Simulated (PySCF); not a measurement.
PBE against PBE0 for molecules with a metal or metalloid centre: HOMO–LUMO gap of the Kohn–Sham levels.

Values in eV, from PySCF. Where two bases are given, the first is that of PBE. PBE0 is a level with its own limits.

```json
[
 {"system": "Ge(F)3(Et) singlet", "basis": "def2-TZVP", "PBE": "7.04", "PBE0": "9.55", "PBE − PBE0": "-2.50"},
 {"system": "B(Cl)3 singlet", "basis": "def2-TZVP", "PBE": "5.02", "PBE0": "7.39", "PBE − PBE0": "-2.36"},
 {"system": "Ga(I)3 singlet", "basis": "def2-TZVP", "PBE": "3.32", "PBE0": "5.21", "PBE − PBE0": "-1.89"},
 {"system": "Mn(Cp)(CO)3 singlet", "basis": "def2-SVP", "PBE": "3.69", "PBE0": "6.30", "PBE − PBE0": "-2.61"},
 {"system": "F[SiH](F)[SiH](Cl)Cl singlet", "basis": "def2-TZVP", "PBE": "5.30", "PBE0": "7.43", "PBE − PBE0": "-2.13"},
 {"system": "Al(Cl)(nPr)2 singlet", "basis": "def2-SVP", "PBE": "4.52", "PBE0": "6.54", "PBE − PBE0": "-2.02"},
 {"system": "Si(H)2 singlet", "basis": "def2-TZVP", "PBE": "1.82", "PBE0": "3.77", "PBE − PBE0": "-1.96"},
 {"system": "C[Si](O)(O)[Ge]([CH3])([CH3])[CH3] singlet", "basis": "def2-SVP", "PBE": "5.82", "PBE0": "7.88", "PBE − PBE0": "-2.06"},
 {"system": "Ga(CF3)(Cl)2 singlet", "basis": "def2-TZVP", "PBE": "5.04", "PBE0": "7.24", "PBE − PBE0": "-2.20"},
 {"system": "Si(I)(OH)3 singlet", "basis": "def2-TZVP", "PBE": "5.54", "PBE0": "7.65", "PBE − PBE0": "-2.11"},
 {"system": "Si(I)(OH) singlet", "basis": "def2-TZVP", "PBE": "2.93", "PBE0": "4.71", "PBE − PBE0": "-1.78"},
 {"system": "B(CF3)2(H) singlet", "basis": "def2-TZVP", "PBE": "4.33", "PBE0": "7.06", "PBE − PBE0": "-2.73"},
 {"system": "Sn(GeH3)(OH)3 singlet", "basis": "def2-TZVP", "PBE": "4.54", "PBE0": "6.89", "PBE − PBE0": "-2.35"},
 {"system": "Ge(H)(OH)3 singlet", "basis": "def2-TZVP", "PBE": "6.44", "PBE0": "9.07", "PBE − PBE0": "-2.63"},
 {"system": "Al(Cl)2(tBu) singlet", "basis": "def2-TZVP", "PBE": "4.64", "PBE0": "6.59", "PBE − PBE0": "-1.95"},
 {"system": "Al(H)2(NHMe) singlet", "basis": "def2-TZVP", "PBE": "4.17", "PBE0": "6.16", "PBE − PBE0": "-1.99"},
 {"system": "Al(H)(Br)(Vi) singlet", "basis": "def2-TZVP", "PBE": "4.29", "PBE0": "6.38", "PBE − PBE0": "-2.09"},
 {"system": "Si(Cl)(F)(GeH3)2 singlet", "basis": "def2-TZVP", "PBE": "5.04", "PBE0": "6.94", "PBE − PBE0": "-1.90"},
 {"system": "[CH3][Al]([CH3])[O][SiH](C)C singlet", "basis": "def2-SVP", "PBE": "5.18", "PBE0": "7.32", "PBE − PBE0": "-2.13"},
 {"system": "Ge(H)(NHMe)3 singlet", "basis": "def2-SVP", "PBE": "5.33", "PBE0": "7.70", "PBE − PBE0": "-2.37"},
 {"system": "C[Si](C)(O)[SiH3] singlet", "basis": "def2-TZVP", "PBE": "5.59", "PBE0": "7.67", "PBE − PBE0": "-2.08"},
 {"system": "CN(C)[SiH2][Al]([CH3])[CH3] singlet", "basis": "def2-SVP", "PBE": "2.42", "PBE0": "4.47", "PBE − PBE0": "-2.04"},
 {"system": "B(F)(Cl)2(NH3) singlet", "basis": "def2-TZVP", "PBE": "5.60", "PBE0": "7.86", "PBE − PBE0": "-2.26"},
 {"system": "Si(SH)2 singlet", "basis": "def2-TZVP", "PBE": "3.14", "PBE0": "4.91", "PBE − PBE0": "-1.77"}
]
```

The mean difference from PBE0 is -2.16 eV (median -2.10) and the mean absolute one 2.16 eV (median 2.10); PBE lies above in 0 and below in 24 of 24 cases. It is closest for Si(SH)2 singlet (-1.77), Si(I)(OH) singlet (-1.78), Ga(I)3 singlet (-1.89) and furthest off for B(CF3)2(H) singlet (-2.73), Ge(H)(OH)3 singlet (-2.63), Mn(Cp)(CO)3 singlet (-2.61).
